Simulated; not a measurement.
Basis sets compared for the cluster C₆H₁₁. Charge 0, multiplicity 2. Geometry PBE0-D4/def2-SVP. The program on 4 threads of Arm Neoverse V1 on a shared host; times are rough, and most runs start from earlier orbitals.

```csv
atom,x (Å),y (Å),z (Å)
C1,1.0510,-0.4239,-0.2898
C2,0.8023,-1.3759,0.8866
C3,-1.2054,-0.0206,0.4393
C4,-0.6498,-1.1892,1.1799
C5,-0.1923,1.5834,-1.3037
C6,0.0423,0.7130,-0.0837
H7,-0.5688,0.9814,-2.1478
H8,1.0745,-2.4231,0.6639
H9,-1.2265,-1.8284,1.8519
H10,-1.8576,0.6256,1.0532
H11,0.7367,2.0752,-1.6323
H12,2.0901,-0.0661,-0.3548
H13,1.4270,-1.0890,1.7588
H14,-1.8342,-0.3467,-0.4182
H15,0.4201,1.3493,0.7381
H16,-0.9326,2.3732,-1.1006
H17,0.8232,-0.9380,-1.2408
```

Another isomer (doublet) lies 0.09 eV lower at PBE0-D4/def2-TZVP; other spin states weren't run for this one.

Binding counts from free atoms (C triplet, H doublet) in the same basis, without a counterpoise term.

| level | functions | energy (Eh) | HOMO (eV) | LUMO (eV) | binding per atom (eV) | wall time |
| --- | --- | --- | --- | --- | --- | --- |
| PBE-D4/def2-SVP | 139 | -234.7178 | -3.84 | -1.80 | 4.36 | 3.9 s |
| PBE0-D4/def2-SVP | 139 | -234.7680 | -5.23 | -0.56 | 4.32 | 6.5 s |

Estimate the rows for PBE-D4/def2-TZVP (with forces), PBE0-D4/def2-TZVP.


```csv
level,functions,energy (Eh),HOMO (eV),LUMO (eV),binding per atom (eV),wall time
PBE-D4/def2-TZVP (with forces),252,-234.9687,-3.92,-1.96,4.32,8 s
PBE0-D4/def2-TZVP,252,-235.0128,-5.24,-0.71,4.27,15 s
```
